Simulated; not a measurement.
**CH₂+ (doublet): inputs that go wrong at distance C1–H2 = 0.892 Å**

3 inputs are run for CH₂+ (doublet) as typed; the log has to tell whether the result can be used and what must change.

The runs use an electronic-structure code, Gaussian basis; the settings change from run to run.

19 further runs of the same task are left out: 14 that didn't finish, 5 set aside as unsound or not needed.

## 1. The system

The geometry derives from a PBE0/def2-TZVP stationary point (not a proven minimum). One bond is set to the value named and the two fragments are kept rigid.

3 atoms, charge 1, spin multiplicity 2.

Atoms are counted from 1 here; the program's logs count them from 0.

Bond lengths: C1–H2 0.892 Å, C1–H3 1.094 Å. Angles: H2–C1–H3 180.0°.

## 2. Attempt 1

in.yaml reads:

```yaml
crystal:
  periodic: [false, false, false]
  atoms:
    - {symbol: C, position_ang: [0.000000, 0.000000, -0.067179]}
    - {symbol: H, position_ang: [0.000000, 0.000000, -0.959179]}
    - {symbol: H, position_ang: [0.000000, 0.000000, 1.026358]}
basis:
  gaussian: {orbitals: x2c-TZVPPall}
total_charge: 1
magnetization: {spin_polarized: false, initial_magnetization: 1}
hamiltonian: {xc: {name: PBE}}
correlation: {method: bccd_t, electrons: outside_noble_gas}
scf: {max_iter: 3}
```

Launch:

```sh
$ dft run in.yaml --threads 1 --pin off --events-out ev --progress --plain --max-ram 2393MiB
```

Output:

```text
Error: invalid value for `basis.gaussian`: such a run doesn't read scf.max_iter; remove what it names
```

Wall time 0.03 s (1 thread of Intel Xeon at 2.60GHz, shared host).

**Diagnosis.** The run was refused. The input holds a key that the program doesn't read here. Fix: remove it or spell it as the reference does.

## 3. Attempt 2

in.yaml reads:

```yaml
crystal:
  periodic: [false, false, false]
  atoms:
    - {symbol: C, position_ang: [0.000000, 0.000000, -0.067179]}
    - {symbol: H, position_ang: [0.000000, 0.000000, -0.959179]}
    - {symbol: H, position_ang: [0.000000, 0.000000, 1.026358]}
basis:
  gaussian: {orbitals: cc-pVDZ}
total_charge: 1
magnetization: {spin_polarized: false, initial_magnetization: 1}
correlation: {method: sc_nevpt2, electrons: all, active_space: {window: {electrons: 3, orbitals: 3}, places: [1, 2]}}
```

Launched as before.

Output:

```text
Error: invalid value for `correlation.active_space`: name one of window, places and ras
```

Wall time 0.03 s (1 thread of Intel Xeon at 2.60GHz, shared host).

What is wrong: The run was refused. The active space is defined twice. To mend it, keep one definition.

## 4. Attempt 3

in.yaml reads:

```yaml
crystal:
  periodic: [false, false, false]
  atoms:
    - {symbol: C, position_ang: [0.000000, 0.000000, -0.067179]}
    - {symbol: H, position_ang: [0.000000, 0.000000, -0.959179]}
    - {symbol: H, position_ang: [0.000000, 0.000000, 1.026358]}
basis:
  gaussian: {orbitals: aug-cc-pVDZ}
total_charge: 1
magnetization: {spin_polarized: false, initial_magnetization: 1}
correlation: {method: sc_nevpt2, electrons: outside_noble_gas, active_space: {window: {electrons: 1, orbitals: 10}}}
charge: 1
output: {forces: true}
```

Same command.

Output:

```text
Error: YAML parse error: error: line 12 column 1: unknown field `charge`, expected one of crystal, accuracy, basis, kpoints, hamiltonian, magnetization, projection, total_charge, correlation, batch, efield, external_charges, scf, relax, neb, saddle, md, ramp, phonons, dielectric, real_time, elastic, magnetic_configurations, gw, evaluate, workflow, output, checkpoint, execution
  --> <input>:12:1
   |
10 | magnetization: {spin_polarized: false, initial_magnetization: 1}
11 | correlation: {method: sc_nevpt2, electrons: outside_noble_gas, ac…
12 | charge: 1
   | ^ unknown field `charge`, expected one of crystal, accuracy, basis, kpoints, hamiltonian, magnetization, projection, total_charge, correlation, batch, efield, external_charges, scf, relax, neb, saddle, md, ramp, phonons, dielectric, real_time, elastic, magnetic_configurations, gw, evaluate, workflow, output, checkpoint, execution
13 | output: {forces: true}
   |
```

Run time: 0.03 s. Hardware: 1 thread of Intel Xeon at 2.60GHz, shared host.

What is wrong: The run was refused. The input holds a key that the program doesn't read here. Fix: remove it or spell it as the reference does.

## 5. Summary

```csv
attempt,level,ended,cause,time
1,BCCD(T)/x2c-TZVPPall,refused,the input holds a key that the program doesn't read here,0.03 s
2,"NEVPT2(3,3)/cc-pVDZ",refused,the active space is defined twice,0.03 s
3,"NEVPT2(1,10)/aug-cc-pVDZ",refused,the input holds a key that the program doesn't read here,0.03 s
```

3 refused.
